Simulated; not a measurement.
# Structure relaxation of Rb₃Zn

All numbers below come from DFT PBE, scalar-relativistic, plane waves, PAW. Cutoff 420 eV, Γ-centred k mesh, Gaussian smearing, no spin polarisation in the final step.

The start puts Rb₃Zn on the A15 structure type (Pm-3n, No. 223), with Zn in place of Si, Rb in place of Cr, at a guessed volume.

```xyz
8
Lattice="7.6431 0.0000 0.0000 0.0000 7.6431 0.0000 0.0000 0.0000 7.6431" Properties=species:S:1:pos:R:3 pbc="T T T"
Rb    0.0000    3.8216    1.9108
Rb    0.0000    3.8216    5.7324
Rb    1.9108    0.0000    3.8216
Rb    5.7324    0.0000    3.8216
Rb    3.8216    5.7324    0.0000
Rb    3.8216    1.9108    0.0000
Zn    0.0000    0.0000    0.0000
Zn    3.8216    3.8216    3.8216
```

Steps on the 6×6×6 mesh (8 atoms). 5 of 5 steps are shown, and the free energy counts from the last. Trial steps that were taken back and renewals of the plane-wave basis can be among the rows.

```
step  ΔF (meV/atom) V (Å³/atom) P (GPa)
   1           11.7        55.81     0.53
   2            8.6        56.83     0.44
   3            0.4        62.46     0.06
   4            0.2        63.77     0.00
   5            0.0        63.77     0.00
```

A final relaxation ran on a 6×6×6 mesh. The relaxed crystal, Pm-3n (No. 223):

```cif
data_structure
_symmetry_space_group_name_H-M 'Pm-3n'
_symmetry_Int_Tables_number 223
_cell_length_a 7.9905
_cell_length_b 7.9905
_cell_length_c 7.9905
_cell_angle_alpha 90.000
_cell_angle_beta 90.000
_cell_angle_gamma 90.000
_cell_volume 510.18
loop_
_atom_site_label
_atom_site_type_symbol
_atom_site_symmetry_multiplicity
_atom_site_Wyckoff_symbol
_atom_site_fract_x
_atom_site_fract_y
_atom_site_fract_z
_atom_site_occupancy
Rb1 Rb 6 c 0.00000 0.50000 0.25000 1
Zn1 Zn 2 a 0.00000 0.00000 0.00000 1
```

For Rb₃Zn, the volume per atom is 63.77 Å³ and the density is 2.09 g/cm³. The energy over the elements is 0.18 eV/atom. The gap on the 6×6×6 mesh is 0 eV (a metal).

The zero of energy is the elements' standard structures at the same level; no fitted shifts are applied.

The final run used a 6×6×6 mesh on its 8-atom cell and 0.10 eV smearing. The k mesh leaves about 4 meV/atom of noise in metals.

A structure relaxed within its symmetry needn't be a true minimum.

Cost: 3 runs of about 3.9 core-minutes in all, on Intel Xeon 6975P-C (Granite Rapids) (shared hosts).